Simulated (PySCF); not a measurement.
Gas-phase reaction: 2 CH₃CHF₂ + 3 C₃H₆ (cyclic) ⇌ 4 C₂H₅F + C₅H₆ (cyclopentadiene)

Method: PySCF energies (xtb for GFN2) plus ideal-gas RRHO corrections (1 bar). † marks an energy on the PBE0/def2-TZVP geometry and frequencies; other levels use their own. CCSD(T) freezes the core. 6-31G* has spherical d functions here. All species are closed-shell singlets. B3LYP is the form with VWN-RPA correlation. CCSD(T) isn't extrapolated to the basis-set limit. Warning, point group unlike the PBE0 one: C₅H₆ (cyclopentadiene) (GFN2-xTB).

```
level               ΔH°(298 K), kJ
------------------  --------------
B3LYP/6-31G*                   -95
B3LYP/def2-TZVP†              -120
CCSD(T)/def2-SVP†              -87
GFN2-xTB                       -86
HF/6-31G*                      ___
HF/def2-TZVP†                 -117
M06-2X/def2-TZVP†              ___
PBE/def2-SVP                   ___
r2SCAN/def2-TZVP†              -87
LDA/def2-TZVP†                 ___
ωB97M-V/def2-TZVP†             -89
```

Task: What belongs in the gaps?

Result: 
- HF/6-31G*, ΔH°(298 K), kJ: -90
- M06-2X/def2-TZVP†, ΔH°(298 K), kJ: -60
- PBE/def2-SVP, ΔH°(298 K), kJ: -65
- LDA/def2-TZVP†, ΔH°(298 K), kJ: -64
